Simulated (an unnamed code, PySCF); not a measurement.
Species: SiH, net charge 0, doublet state. SMILES: [SiH]
Coordinates optimised at B3LYP-D3(BJ)/def2-TZVP (unnamed code):
```xyz
2

Si     0.0000     0.0000    -0.1020
H      0.0000     0.0000     1.4276
```
Charge 0, spin multiplicity 2.

Wanted: enthalpy of formation at 298 K, in kcal/mol. Terms: open shells spin-unrestricted; no spin-orbit coupling; non-relativistic; six Cartesian d functions in 6-31G* and its kin unless marked 5d. Ab initio and DFT rows: single points at B3LYP-D3(BJ) geometries (unnamed code), with unscaled harmonic terms from B3LYP/6-31G* at its own minima, enthalpies of formation by atomisation with measured atoms.

```csv
species,coefficient,"E at M06-2X/6-31G* (5d) (PySCF), Eh","E at B3LYP/def2-TZVPD (unnamed code), Eh","H(298 K) - E, kcal/mol"
[SiH] (SiH),+1,-289.93623,-290.01364,4.95
H atom,-1,-0.49667,-0.50215,-
Si atom,-1,-289.32340,-289.39218,-
```

The atoms take no thermal term, since their enthalpies of formation at 0 K are used: the result is the sum of coefficient times E, plus the molecule's thermal term, plus number times (enthalpy of formation minus H(298) - H(0)) over the atoms. Measured values of the atoms (G2/97 table in ASE), kcal/mol:

```csv
atom,number,enthalpy of formation of the gas at 0 K,H(298) - H(0) of the element's standard state
H,1,51.63,1.01
Si,1,106.60,0.76
```

 1 Eh = 627.5095 kcal/mol.

### Question
Compute it at each level from the table.

### Answer

- M06-2X/6-31G* (5d): the sum of coefficient times E is -0.11616 Eh, or -72.89 kcal/mol; the thermal terms add 4.95; the atoms' measured terms add 156.46. Result: 88.5 kcal/mol.
- B3LYP/def2-TZVPD: the sum of coefficient times E is -0.11931 Eh, or -74.87 kcal/mol; the thermal terms add 4.95; the atoms' measured terms add 156.46. Result: 86.5 kcal/mol.
